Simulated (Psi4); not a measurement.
# UHF/3-21G run of BNH3O (SMILES N[B]O)

What is the vertical doublet–quartet gap of BNH3O at UHF/3-21G? 

Program for the calculation: Psi4 1.11.

3 further runs of the same task are left out: 1 that didn't finish, 2 set aside as unsound or not needed.

### Step 1. The structure to begin with

The species is BNH3O (6 atoms), meant as a doublet with charge 0. SMILES: `N[B]O`. Geometry: relaxed at PBE0-D4/def2-TZVP. This is one conformer, not always the lowest.

Bond lengths: N1–B2 1.390 Å, B2–O3 1.359 Å, N1–H4 1.002 Å, N1–H5 1.010 Å, O3–H6 0.958 Å. Angles: N1–B2–O3 122.6°, B2–N1–H4 122.8°, B2–N1–H5 122.6°, B2–O3–H6 113.3°, H4–N1–H5 114.6°.

### Step 2. A single-point energy at UHF/3-21G

Contents of run.py:

```python
import psi4

psi4.set_memory('1600 MB')
psi4.set_num_threads(1)
psi4.core.set_output_file('output.dat', False)

m = psi4.geometry("""
0 2
N     -0.781300     0.184600    -0.560400
B      0.032600    -0.490400     0.341500
O      1.270200    -0.047100     0.684600
H     -1.694900    -0.139800    -0.815500
H     -0.498900     1.042700    -1.012000
H      1.714300    -0.614000     1.315700
symmetry c1
""")

psi4.set_options({
    'basis': '3-21G',
    'reference': 'uhf',
    'puream': True,
    'e_convergence': 1e-09,
    'd_convergence': 1e-08,
    'scf_type': 'pk',
    'maxiter': 200,
})

e, wfn = psi4.energy("hf", molecule=m, return_wfn=True)
psi4.oeprop(wfn, "LOWDIN_CHARGES", "QUADRUPOLE", "MULLIKEN_CHARGES")
print(f'total energy {e:.8f} hartree = {e * 27.211386:.5f} eV')
for k, v in sorted(psi4.core.scalar_variables().items()):
    print(f'{k:45s} {v:18.10f}')
```

Launch:

```sh
python run.py
```

output.dat:

```text
[...]
  Running in c1 symmetry.
[...]
  Nuclear repulsion =   61.438460054717602
[...]
  Multiplicity = 2
[...]
  Nalpha       = 12
  Nbeta        = 11
[...]
    Number of basis functions: 33
[...]
   @UHF iter   1:  -154.82738673273008   -7.65134e-01   1.35314e-02 ADIIS/DIIS
[...]
   @UHF iter  15:  -154.91726391965076   -2.27374e-13   3.32896e-09 DIIS
[...]
   @S^2 Observed:                7.539590141E-01
[...]
    Orbital Energies [Eh]
    ---------------------
    Alpha Occupied:
       1A    -20.451656     2A    -15.457833     3A     -7.587931
       4A     -1.353555     5A     -1.141328     6A     -0.747016
       7A     -0.671741     8A     -0.621703     9A     -0.584917
      10A     -0.528573    11A     -0.402614    12A     -0.315937
    Alpha Virtual:
      13A      0.219270    14A      0.273467    15A      0.292297
      16A      0.351908    17A      0.429621    18A      0.460273
      19A      0.666654    20A      0.696422    21A      0.909339
      22A      0.993784    23A      1.233915    24A      1.275467
      25A      1.367045    26A      1.452179    27A      1.633891
[...]
  @UHF Final Energy:  -154.91726391965076
   => Energetics <=
    Nuclear Repulsion Energy =             61.4384600547176021
    One-Electron Energy =                -333.4133959156714582
    Two-Electron Energy =                 117.0576719413030844
    Total Energy =                       -154.9172639196507646
  UHF NO Occupations:
  HONO-2 :   10  A 1.9996140
  HONO-1 :   11  A 1.9985751
[...]
 Multipole Moments:
 ------------------------------------------------------------------------------------
     Multipole            Electronic (a.u.)      Nuclear  (a.u.)        Total (a.u.)
 ------------------------------------------------------------------------------------
 L = 1.  Multiply by 2.5417464519 to convert [e a0] to [Debye]
 Dipole X            :          0.6030191           -0.8631956           -0.2601765
 Dipole Y            :         -1.0310940            0.8761906           -0.1549034
 Dipole Z            :          1.0397014           -1.0687507           -0.0290493
 Magnitude           :                                                    0.3041887
 L = 2.  Multiply by 1.3450342976 to convert [e a0^2] to [Debye ang]
 Quadrupole XX       :        -91.2755638           80.0721579          -11.2034059
 Quadrupole XY       :          7.7824890           -9.5554499           -1.7729609
[...]
  Mulliken Charges: (a.u.)
   Center  Symbol    Alpha    Beta     Spin     Total
       1     N     3.94252  4.00687 -0.06435 -0.94939
       2     B     2.69181  1.68834  1.00347  0.61985
       3     O     4.37955  4.35600  0.02354 -0.73555
       4     H     0.33551  0.33368  0.00182  0.33081
       5     H     0.35664  0.31565  0.04100  0.32771
       6     H     0.29397  0.29946 -0.00548  0.40657
   Total alpha = 12.00000, Total beta = 11.00000, Total charge = -0.00000
  Lowdin Charges: (a.u.)
   Center  Symbol    Alpha    Beta     Spin     Total
[...]
```

The script printed:

```text
total energy -154.91726392 hartree = -4215.51347 eV
CURRENT ENERGY                                   -154.9172639197
CURRENT REFERENCE ENERGY                         -154.9172639197
DD SOLVATION ENERGY                                 0.0000000000
HF KINETIC ENERGY                                 154.4618027444
HF POTENTIAL ENERGY                              -309.3790666640
HF TOTAL ENERGY                                  -154.9172639197
HF VIRIAL RATIO                                     2.0029486978
NUCLEAR REPULSION ENERGY                           61.4384600547
ONE-ELECTRON ENERGY                              -333.4133959157
PCM POLARIZATION ENERGY                             0.0000000000
PE ENERGY                                           0.0000000000
SCF ITERATION ENERGY                             -154.9172639197
SCF ITERATIONS                                     15.0000000000
SCF TOTAL ENERGY                                 -154.9172639197
TWO-ELECTRON ENERGY                               117.0576719413
```

Wall time 3.9 s (1 thread of Intel Xeon Platinum 8259CL at 2.50GHz (Skylake/Cascade Lake), shared host); peak memory 0.18 GiB.

### Step 3. The quartet at the same level

Contents of calc.inp:

```
memory 1.6 GB

molecule geom {
  0 4
  N     -0.781300     0.184600    -0.560400
  B      0.032600    -0.490400     0.341500
  O      1.270200    -0.047100     0.684600
  H     -1.694900    -0.139800    -0.815500
  H     -0.498900     1.042700    -1.012000
  H      1.714300    -0.614000     1.315700
  symmetry c1
}

set basis 3-21G
set reference uhf
set puream true
set e_convergence 1e-09
set d_convergence 1e-08
set scf_type pk
set maxiter 200

energy('scf')
```

Launch:

```sh
psi4 -n 1 calc.inp calc.out
```

calc.out:

```text
[...]
  Running in c1 symmetry.
[...]
  Nuclear repulsion =   61.438460054717602
[...]
  Multiplicity = 4
[...]
  Nalpha       = 13
  Nbeta        = 10
[...]
    Number of basis functions: 33
[...]
   @UHF iter   1:  -154.59076007140570   -5.28507e-01   1.15233e-02 DIIS/ADIIS
[...]
   @UHF iter  14:  -154.67577909285208   -2.84217e-12   9.79996e-09 DIIS
[...]
   @S^2 Observed:                3.759321341E+00
[...]
    Orbital Energies [Eh]
    ---------------------
    Alpha Occupied:
       1A    -20.386274     2A    -15.631771     3A     -7.505118
       4A     -1.332141     5A     -1.290153     6A     -0.810722
       7A     -0.802328     8A     -0.677261     9A     -0.633872
      10A     -0.532346    11A     -0.501226    12A     -0.290193
      13A     -0.119216
    Alpha Virtual:
      14A      0.198696    15A      0.258619    16A      0.323042
      17A      0.429240    18A      0.447244    19A      0.654742
      20A      0.747464    21A      0.905353    22A      1.023374
      23A      1.127820    24A      1.239731    25A      1.243058
[...]
  @UHF Final Energy:  -154.67577909285208
   => Energetics <=
    Nuclear Repulsion Energy =             61.4384600547176021
    One-Electron Energy =                -332.8006304593214963
    Two-Electron Energy =                 116.6863913117518052
    Total Energy =                       -154.6757790928520819
  UHF NO Occupations:
  HONO-2 :   11  A 1.0000000
  HONO-1 :   12  A 1.0000000
[...]
 Multipole Moments:
 ------------------------------------------------------------------------------------
     Multipole            Electronic (a.u.)      Nuclear  (a.u.)        Total (a.u.)
 ------------------------------------------------------------------------------------
 L = 1.  Multiply by 2.5417464519 to convert [e a0] to [Debye]
 Dipole X            :         -0.4134735           -0.8631956           -1.2766691
 Dipole Y            :         -0.1229380            0.8761906            0.7532526
 Dipole Z            :         -0.1321273           -1.0687507           -1.2008780
 Magnitude           :                                                    1.9077163
[...]
```

It took 3.9 s on 1 thread of Intel Xeon Platinum 8259CL at 2.50GHz (Skylake/Cascade Lake), shared host; peak memory 0.18 GiB.

### Step 4. Results

At UHF/3-21G:

```
                                        quantity          value
                           doublet: total energy  -154.91726 Eh
                          doublet: dipole moment         0.77 D
     doublet: HOMO energy (highest over α and β)       -8.60 eV
      doublet: LUMO energy (lowest over α and β)        4.16 eV
                                   doublet: ⟨S²⟩          0.754
                           quartet: total energy  -154.67578 Eh
                          quartet: dipole moment         4.85 D
     quartet: HOMO energy (highest over α and β)       -3.24 eV
      quartet: LUMO energy (lowest over α and β)        0.54 eV
                                   quartet: ⟨S²⟩          3.759
vertical energy of the quartet above the doublet       6.571 eV
```

**Reading.** At this shape the quartet lies 6.57 eV (152 kcal/mol) above the doublet.
